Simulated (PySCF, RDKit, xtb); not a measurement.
# BH2SF: a search for the lowest isomer, part 3 of 3

Given the formula BH2SF and nothing else, which arrangement of the atoms is the most stable in the gas at 298.15 K, and what are its properties?

xtb, the unnamed code and PySCF; isolated molecules. Earlier steps stand in the parts before.

### 13 Density, orbitals and dipole (PBE0/def2-TZVPD)

File geometry.xyz:

```xyz
5

B      0.500742     0.335611    -0.709156
F      0.781489    -0.939041    -0.491620
S      0.486056     1.520890     0.635449
H      0.250739     0.714831    -1.826145
H      0.812001     0.639445     1.608493
```

File calc.py:

```python
# FBS
import pyscf.grad
from pyscf import gto, dft

system = gto.M(
    atom='geometry.xyz',
    charge=0,
    verbose=3,
    max_memory=3720,
    basis='def2-tzvpd',
)

ks = dft.RKS(system, xc='pbe0')
ks = ks.density_fit(auxbasis='def2-universal-jkfit')
ks.conv_tol = 1e-09
ks.max_cycle = 100
ks.grids.level = 3
ks.kernel()
if not ks.converged:
    ks = ks.newton().run(ks.mo_coeff, ks.mo_occ)

e_tot = ks.e_tot
print(f'total energy: {e_tot:.8f} hartree')
grad = ks.Gradients().kernel()
dip = ks.dip_moment()
pop, q = ks.mulliken_pop()
```

Run with:

```
$ OMP_NUM_THREADS=2 python calc.py
```

The log of the run:

```text
converged SCF energy = -523.960231294278
total energy: -523.96023129 hartree
--------------- DFRKS gradients ---------------
         x                y                z
0 B     0.0009284548    -0.0021581081     0.0037421501
1 F     0.0001787949     0.0000564458     0.0007189811
2 S    -0.0008176108     0.0025766015    -0.0020529508
3 H    -0.0011562713     0.0020174917    -0.0051147369
4 H     0.0009169698    -0.0025495713     0.0025446717
----------------------------------------------
Dipole moment(X, Y, Z, Debye):  0.03887,  0.18657,  0.46998
 ** Mulliken pop  **
pop of  0 B 1s            0.91393
pop of  0 B 2s            1.05759
pop of  0 B 3s            0.51966
pop of  0 B 4s            0.37902
pop of  0 B 5s            0.01196
pop of  0 B 6s           -0.00582
pop of  0 B 2px           0.15542
pop of  0 B 2py           0.35853
pop of  0 B 2pz           0.43186
pop of  0 B 3px           0.16515
pop of  0 B 3py           0.14775
pop of  0 B 3pz           0.31058
pop of  0 B 4px           0.00863
pop of  0 B 4py          -0.00965
pop of  0 B 4pz           0.01168
pop of  0 B 3dxy          0.01621
pop of  0 B 3dyz          0.02665
pop of  0 B 3dz^2         0.01345
pop of  0 B 3dxz          0.00433
pop of  0 B 3dx2-y2       0.01617
pop of  0 B 4dxy          0.02914
pop of  0 B 4dyz          0.03122
pop of  0 B 4dz^2         0.02359
pop of  0 B 4dxz          0.01495
pop of  0 B 4dx2-y2       0.00917
pop of  0 B 5dxy         -0.00202
pop of  0 B 5dyz         -0.00147
pop of  0 B 5dz^2         0.00283
pop of  0 B 5dxz         -0.00311
pop of  0 B 5dx2-y2      -0.00183
pop of  0 B 4f-3          0.00459
pop of  0 B 4f-2          0.00286
pop of  0 B 4f-1          0.00417
pop of  0 B 4f+0          0.00497
pop of  0 B 4f+1          0.00132
pop of  0 B 4f+2          0.00489
pop of  0 B 4f+3          0.00596
pop of  1 F 1s            0.77357
pop of  1 F 2s            1.19652
pop of  1 F 3s            0.61180
pop of  1 F 4s            0.96979
pop of  1 F 5s            0.35111
pop of  1 F 6s           -0.00231
pop of  1 F 2px           0.75926
pop of  1 F 2py           0.71052
pop of  1 F 2pz           0.80967
pop of  1 F 3px           0.72015
pop of  1 F 3py           0.67156
pop of  1 F 3pz           0.74907
pop of  1 F 4px           0.32832
pop of  1 F 4py           0.22613
pop of  1 F 4pz           0.32425
pop of  1 F 5px           0.01310
pop of  1 F 5py           0.00098
pop of  1 F 5pz           0.01063
pop of  1 F 3dxy          0.00019
pop of  1 F 3dyz          0.00018
pop of  1 F 3dz^2         0.00011
pop of  1 F 3dxz          0.00001
pop of  1 F 3dx2-y2       0.00030
pop of  1 F 4dxy          0.00273
pop of  1 F 4dyz          0.00301
pop of  1 F 4dz^2         0.00108
pop of  1 F 4dxz          0.00021
pop of  1 F 4dx2-y2       0.00282
pop of  1 F 5dxy          0.00231
pop of  1 F 5dyz          0.00225
pop of  1 F 5dz^2        -0.00005
pop of  1 F 5dxz         -0.00002
pop of  1 F 5dx2-y2       0.00154
pop of  1 F 4f-3          0.00011
pop of  1 F 4f-2          0.00002
pop of  1 F 4f-1          0.00009
pop of  1 F 4f+0          0.00005
pop of  1 F 4f+1          0.00001
pop of  1 F 4f+2          0.00007
pop of  1 F 4f+3          0.00010
pop of  2 S 1s            2.01015
pop of  2 S 2s            0.47426
pop of  2 S 3s            1.48374
pop of  2 S 4s            1.08054
pop of  2 S 5s            0.83416
pop of  2 S 6s            0.06274
pop of  2 S 2px           1.40071
pop of  2 S 2py           1.39690
pop of  2 S 2pz           1.38946
pop of  2 S 3px           0.55302
pop of  2 S 3py           0.55418
pop of  2 S 3pz           0.55824
pop of  2 S 4px           0.33633
pop of  2 S 4py           0.32145
pop of  2 S 4pz           0.28369
pop of  2 S 5px           0.90395
pop of  2 S 5py           0.81937
pop of  2 S 5pz           0.68878
pop of  2 S 6px           0.49934
pop of  2 S 6py           0.35571
pop of  2 S 6pz           0.23428
pop of  2 S 7px           0.01698
pop of  2 S 7py           0.00839
pop of  2 S 7pz           0.00180
pop of  2 S 3dxy          0.00273
pop of  2 S 3dyz          0.01942
pop of  2 S 3dz^2         0.00242
pop of  2 S 3dxz          0.00190
pop of  2 S 3dx2-y2       0.00372
pop of  2 S 4dxy          0.00736
pop of  2 S 4dyz          0.03108
pop of  2 S 4dz^2         0.00826
pop of  2 S 4dxz          0.00363
pop of  2 S 4dx2-y2       0.00752
pop of  2 S 5dxy          0.00122
pop of  2 S 5dyz          0.00214
pop of  2 S 5dz^2        -0.00003
pop of  2 S 5dxz          0.00177
pop of  2 S 5dx2-y2      -0.00012
pop of  2 S 4f-3          0.00042
pop of  2 S 4f-2          0.00081
pop of  2 S 4f-1          0.00178
pop of  2 S 4f+0          0.00050
pop of  2 S 4f+1          0.00056
pop of  2 S 4f+2          0.00156
pop of  2 S 4f+3          0.00052
pop of  3 H 1s            0.25746
pop of  3 H 2s            0.50927
pop of  3 H 3s            0.17902
pop of  3 H 2px           0.00095
pop of  3 H 2py           0.00170
pop of  3 H 2pz           0.00634
pop of  3 H 3px           0.00371
pop of  3 H 3py          -0.00018
pop of  3 H 3pz           0.00226
pop of  4 H 1s            0.23366
pop of  4 H 2s            0.46632
pop of  4 H 3s            0.02405
pop of  4 H 2px           0.00640
pop of  4 H 2py           0.00826
pop of  4 H 2pz           0.00824
pop of  4 H 3px           0.02208
pop of  4 H 3py           0.00303
pop of  4 H 3pz          -0.00547
 ** Mulliken atomic charges  **
charge of    0B =      0.33566
charge of    1F =     -0.24122
charge of    2S =     -0.36736
charge of    3H =      0.03948
charge of    4H =      0.23343
```

It took 9.9 s on 2 threads of Intel Xeon Platinum 8259CL at 2.50GHz (Skylake/Cascade Lake), shared host; peak memory 1.2 GiB.

### 14 Electronic excitations (TD-CAM-B3LYP/def2-SVPD)

An in-house driver calls PySCF's response routines at TD-CAM-B3LYP/def2-SVPD; it has no typed input.

The log of the run:

```text
coarse grid: 5040 points
cycle   1  E = -523.8321418144  dE =  1.740e-01  |g| = 4.405e-01  |ddm| = 2.329e+00
cycle   2  E = -523.8245657250  dE =  7.576e-03  |g| = 5.582e-01  |ddm| = 7.698e-01
cycle   3  E = -523.8738137313  dE = -4.925e-02  |g| = 4.319e-02  |ddm| = 3.693e-01
cycle   4  E = -523.8742538195  dE = -4.401e-04  |g| = 1.714e-02  |ddm| = 8.172e-02
cycle   5  E = -523.8743458768  dE = -9.206e-05  |g| = 3.215e-03  |ddm| = 2.604e-02
cycle   6  E = -523.8743492799  dE = -3.403e-06  |g| = 8.055e-04  |ddm| = 5.902e-03
final grid: 45304 points
cycle   7  E = -523.9250305875  dE = -1.411e-05  |g| = 1.224e-03  |ddm| = 1.955e-02
cycle   8  E = -523.9250307538  dE = -1.662e-07  |g| = 1.054e-03  |ddm| = 2.490e-03
cycle   9  E = -523.9250309915  dE = -2.377e-07  |g| = 2.174e-04  |ddm| = 1.012e-03
cycle  10  E = -523.9250309975  dE = -6.085e-09  |g| = 1.021e-04  |ddm| = 2.323e-04
cycle  11  E = -523.9250309998  dE = -2.262e-09  |g| = 1.077e-05  |ddm| = 1.027e-04
cycle  12  E = -523.9250309999  dE = -4.889e-11  |g| = 4.104e-06  |ddm| = 2.045e-05
converged SCF energy = -523.9250309999

Static polarisability (au): isotropic 36.598, principal 30.587 35.020 44.187

Singlet excitations
state   eV       nm        f      main configurations
  1   6.7760    183.0   0.15340   H->L 0.94
  2   6.7911    182.6   0.00725   H->L+1 0.44, H->L+2 0.24, H-1->L 0.16
  3   6.9696    177.9   0.00582   H-1->L 0.80, H->L+1 0.10
  4   7.7501    160.0   0.08370   H->L+1 0.42, H->L+3 0.31, H->L+2 0.17
  5   8.3366    148.7   0.01384   H->L+3 0.42, H->L+2 0.42
  6   8.5150    145.6   0.01853   H-1->L+1 0.65, H-1->L+2 0.24
  7   8.5670    144.7   0.03450   H-2->L 0.78, H->L+4 0.11
  8   8.7138    142.3   0.00025   H->L+4 0.81, H-2->L 0.10

Triplet excitations (Tamm-Dancoff, eV): 5.4158 6.3014 6.4319
```

Run time: 4.5 s. Hardware: 2 threads of Intel Xeon Platinum 8259CL at 2.50GHz (Skylake/Cascade Lake), shared host; peak memory 0.31 GiB.

The roots found:

| excited state | energy (eV) | strength |
| --- | --- | --- |
| 1 | 6.776 | 0.1534 |
| 2 | 6.791 | 0.0073 |
| 3 | 6.970 | 0.0058 |
| 4 | 7.750 | 0.0837 |
| 5 | 8.337 | 0.0138 |
| 6 | 8.515 | 0.0185 |
| 7 | 8.567 | 0.0345 |
| 8 | 8.714 | 0.0003 |

### 15 NMR shieldings (GIAO PBE0/pcSseg-1)

An in-house driver calls PySCF's response routines at GIAO PBE0/pcSseg-1; it has no typed input.

The log of the run:

```text
coarse grid: 5040 points
cycle   1  E = -523.8100844440  dE =  1.787e-01  |g| = 4.221e-01  |ddm| = 1.872e+00
cycle   2  E = -523.7815837338  dE =  2.850e-02  |g| = 6.353e-01  |ddm| = 6.489e-01
cycle   3  E = -523.8410399170  dE = -5.946e-02  |g| = 4.311e-02  |ddm| = 3.770e-01
cycle   4  E = -523.8414825453  dE = -4.426e-04  |g| = 1.825e-02  |ddm| = 6.334e-02
cycle   5  E = -523.8415587903  dE = -7.624e-05  |g| = 2.911e-03  |ddm| = 1.974e-02
cycle   6  E = -523.8415608489  dE = -2.059e-06  |g| = 1.383e-03  |ddm| = 4.530e-03
final grid: 45304 points
cycle   7  E = -523.8644815517  dE = -2.566e-05  |g| = 3.726e-03  |ddm| = 1.369e-02
cycle   8  E = -523.8644803946  dE =  1.157e-06  |g| = 4.352e-03  |ddm| = 6.755e-03
cycle   9  E = -523.8644841689  dE = -3.774e-06  |g| = 6.358e-04  |ddm| = 3.906e-03
cycle  10  E = -523.8644842273  dE = -5.835e-08  |g| = 1.163e-04  |ddm| = 4.275e-04
cycle  11  E = -523.8644842304  dE = -3.169e-09  |g| = 3.847e-05  |ddm| = 1.460e-04
cycle  12  E = -523.8644842309  dE = -4.243e-10  |g| = 9.332e-06  |ddm| = 4.308e-05
converged SCF energy = -523.8644842309

GIAO shielding tensors (ppm)
atom      isotropic    diamagn.    paramagn.     s11        s22        s33       span
  0 B       51.827     192.494    -140.667     -4.724     69.219     90.986     95.709
  1 F      198.816     469.995    -271.179     35.738    115.733    444.977    409.240
  2 S      549.232    1057.474    -508.242    287.371    604.373    755.953    468.582
  3 H       25.628      28.047      -2.418     23.467     23.828     29.590      6.122
  4 H       28.302      30.101      -1.799     23.281     25.280     36.347     13.066
```

Run time: 3 s. Hardware: 2 threads of Intel Xeon Platinum 8259CL at 2.50GHz (Skylake/Cascade Lake), shared host; peak memory 0.26 GiB.

Isotropic shieldings, averaged over atoms that the bond graph makes equivalent (absolute, not shifts):

| atoms | shielding (ppm) |
| --- | --- |
| B1 | 51.8 |
| F2 | 198.8 |
| S3 | 549.2 |
| H4 | 25.63 |
| H5 | 28.30 |

### 16 The cation at the same geometry (PBE0/def2-TZVPD)

File input.py:

```python
from pyscf import gto, dft

mol = gto.Mole()
mol.atom = '''
B      0.500742     0.335611    -0.709156
F      0.781489    -0.939041    -0.491620
S      0.486056     1.520890     0.635449
H      0.250739     0.714831    -1.826145
H      0.812001     0.639445     1.608493
'''
mol.verbose = 3
mol.basis = 'def2-tzvpd'
mol.max_memory = 3720
mol.charge = 1
mol.spin = 1
mol.build()

mf = dft.UKS(mol, xc='pbe0')
mf = mf.density_fit(auxbasis='def2-universal-jkfit')
mf.grids.level = 3
mf.conv_tol = 1e-09
mf.max_cycle = 100
mf.kernel()
if not mf.converged:
    mf = mf.newton().run(mf.mo_coeff, mf.mo_occ)
for _ in range(3):
    mo, _, stable, _ = mf.stability(return_status=True)
    if stable:
        break
    mf.kernel(mf.make_rdm1(mo, mf.mo_occ))

energy = mf.e_tot
print('E = %.10f Eh' % energy)
```

Run with:

```
$ OMP_NUM_THREADS=2 python input.py
```

The log of the run:

```text
WARN: HOMO -0.323204308369054 >= LUMO -0.323204308369054

converged SCF energy = -523.560201966192  <S^2> = 0.7558131  2S+1 = 2.0058047
<class 'pyscf.df.df_jk.DFUKS'> wavefunction is stable in the internal stability analysis
E = -523.5602019662 Eh
```

Run time: 54 s. Hardware: 2 threads of Intel Xeon Platinum 8259CL at 2.50GHz (Skylake/Cascade Lake), shared host; peak memory 0.59 GiB.

### 17 The anion at the same geometry (PBE0/def2-TZVPD)

File calc.py:

```python
from pyscf import gto, dft

mol = gto.M(
    atom='''
B    0.500742   0.335611  -0.709156
F    0.781489  -0.939041  -0.491620
S    0.486056   1.520890   0.635449
H    0.250739   0.714831  -1.826145
H    0.812001   0.639445   1.608493
''',
    max_memory=3720,
    charge=-1,
    spin=1,
    basis='def2-tzvpd',
    verbose=3,
)

ks = dft.UKS(mol)
ks.xc = 'pbe0'
ks = ks.density_fit(auxbasis='def2-universal-jkfit')
ks.max_cycle = 100
ks.grids.level = 3
ks.conv_tol = 1e-09
ks.kernel()
if not ks.converged:
    ks = ks.newton().run(ks.mo_coeff, ks.mo_occ)
for _ in range(3):
    mo, _, stable, _ = ks.stability(return_status=True)
    if stable:
        break
    ks.kernel(ks.make_rdm1(mo, ks.mo_occ))

e_tot = ks.e_tot
print(f'total energy: {e_tot:.8f} hartree')
```

Run with:

```
$ OMP_NUM_THREADS=2 python calc.py
```

The log of the run:

```text
WARN: HOMO -0.0708424864156269 >= LUMO -0.0708424864156269

converged SCF energy = -523.934759075906  <S^2> = 0.75009154  2S+1 = 2.0000915
<class 'pyscf.df.df_jk.DFUKS'> wavefunction is stable in the internal stability analysis
total energy: -523.93475908 hartree
```

It took 53 s on 2 threads of Intel Xeon Platinum 8259CL at 2.50GHz (Skylake/Cascade Lake), shared host; peak memory 0.59 GiB.

### 18 The triplet at the same geometry (PBE0/def2-TZVPD)

File mol.xyz:

```xyz
5
BFH2S
B      0.500742     0.335611    -0.709156
F      0.781489    -0.939041    -0.491620
S      0.486056     1.520890     0.635449
H      0.250739     0.714831    -1.826145
H      0.812001     0.639445     1.608493
```

File input.py:

```python
from pyscf import gto, dft

mol = gto.M(
    atom='mol.xyz',
    spin=2,
    verbose=3,
    basis='def2-tzvpd',
    max_memory=3720,
    charge=0,
)

mf = dft.UKS(mol, xc='pbe0')
mf = mf.density_fit(auxbasis='def2-universal-jkfit')
mf.grids.level = 3
mf.conv_tol = 1e-09
mf.max_cycle = 100
mf.kernel()
if not mf.converged:
    mf = mf.newton().run(mf.mo_coeff, mf.mo_occ)
for _ in range(3):
    mo, _, stable, _ = mf.stability(return_status=True)
    if stable:
        break
    mf.kernel(mf.make_rdm1(mo, mf.mo_occ))

etot = mf.e_tot
print(f'total energy: {etot:.8f} hartree')
```

Run with:

```
$ OMP_NUM_THREADS=2 python input.py
```

The log of the run:

```text
WARN: HOMO -0.0708424864156269 >= LUMO -0.323204308369054

WARN: HOMO -0.0777882554784237 >= LUMO -0.236277999966157

WARN: HOMO -0.103845008712973 >= LUMO -0.246059388771506

WARN: HOMO -0.110392461146397 >= LUMO -0.253257461472728

WARN: HOMO -0.116054436800518 >= LUMO -0.238588145822405

WARN: HOMO -0.115203762891099 >= LUMO -0.235733912073499

WARN: HOMO -0.11621358434838 >= LUMO -0.235862507691962

WARN: HOMO -0.115865955346941 >= LUMO -0.235619620880605

WARN: HOMO -0.115862312197201 >= LUMO -0.235622568089674

WARN: HOMO -0.115875102535533 >= LUMO -0.235635773912314

WARN: HOMO -0.115869584877721 >= LUMO -0.235629089993573

WARN: HOMO -0.115871751021466 >= LUMO -0.235634922766451

WARN: HOMO -0.115871593760104 >= LUMO -0.235632296004503

WARN: HOMO -0.115871197301203 >= LUMO -0.235632804986835

WARN: HOMO -0.115871167432992 >= LUMO -0.235630440391411

WARN: HOMO -0.115870509693565 >= LUMO -0.235632089942392

WARN: HOMO -0.115871592079316 >= LUMO -0.235632039575691

WARN: HOMO -0.115870633250296 >= LUMO -0.235631891171444

converged SCF energy = -523.761361542531  <S^2> = 2.0109255  2S+1 = 3.0072748
<class 'pyscf.df.df_jk.DFUKS'> wavefunction is stable in the internal stability analysis
total energy: -523.76136154 hartree
```

Wall time 51 s (2 threads of Intel Xeon Platinum 8259CL at 2.50GHz (Skylake/Cascade Lake), shared host); peak memory 0.59 GiB.

### 19 Stability of the closed-shell solution (PBE0/def2-SVP)

File start.xyz:

```xyz
5
BFH2S
B      0.500742     0.335611    -0.709156
F      0.781489    -0.939041    -0.491620
S      0.486056     1.520890     0.635449
H      0.250739     0.714831    -1.826145
H      0.812001     0.639445     1.608493
```

File job.py:

```python
from pyscf import gto, dft

molecule = gto.M(
    atom='start.xyz',
    verbose=3,
    charge=0,
    basis='def2-svp',
    max_memory=3720,
)

calc0 = dft.RKS(molecule)
calc0.xc = 'pbe0'
calc0 = calc0.density_fit(auxbasis='def2-universal-jkfit')
calc0.grids.level = 3
calc0.max_cycle = 100
calc0.kernel()
if not calc0.converged:
    calc0 = calc0.newton().run(calc0.mo_coeff, calc0.mo_occ)

e_final = calc0.e_tot
print('Final energy', e_final)
mo_i, mo_e, stable_i, stable_e = calc0.stability(internal=True, external=True, return_status=True)
print('stable: internal', stable_i, 'external', stable_e)
```

Run with:

```
$ OMP_NUM_THREADS=2 python job.py
```

The log of the run:

```text
converged SCF energy = -523.672382856032
Final energy -523.6723828560323
<class 'pyscf.df.df_jk.DFRKS'> wavefunction is stable in the internal stability analysis
<class 'pyscf.df.df_jk.DFRKS'> wavefunction is stable in the real -> complex stability analysis
<class 'pyscf.df.df_jk.DFRKS'> wavefunction is stable in the RHF/RKS -> UHF/UKS stability analysis
stable: internal True external True
```

Run time: 16 s. Hardware: 2 threads of Intel Xeon Platinum 8259CL at 2.50GHz (Skylake/Cascade Lake), shared host; peak memory 0.35 GiB.

### 20 Outcome

The summary covers parts 1 to 3.

```
                                           quantity                                                                                                                            value
                             lowest structure found                                                                                                                     FBS, singlet
                                      next finalist                                                                                           FBS, singlet, 0.1 kcal/mol higher in G
          share at equilibrium, among the finalists                                                                                                                           55.2 %
                                             funnel  13 starts, 8 minima at GFN2-xTB from these starts (11 with those found later), 7 screening runs, 1 rescued, 3 relaxed, 3 ranked
         lowest excitation (TD-CAM-B3LYP/def2-SVPD)                                                                                                              6.78 eV (f = 0.153)
lowest triplet excitation, same level, Tamm-Dancoff                                                                                                                          5.42 eV
```

In words: `FBS` comes out lowest. The next finalist is drawn with the same bonds. At 0.1 kcal/mol the two aren't resolved. GFN2-xTB, HF/STO-3G, r2SCAN-D4/def2-SVP, PBE0-D3(BJ)/def2-SVP, HF/def2-TZVP and MP2/def2-TZVP already put its bonding pattern lowest among the structures in one piece. The search is not exhaustive (a finite list of starts, one conformer a finalist), so a lower isomer can't be ruled out. The lowest isomer need not be the one that is made and kept in a bottle, which depends on barriers.
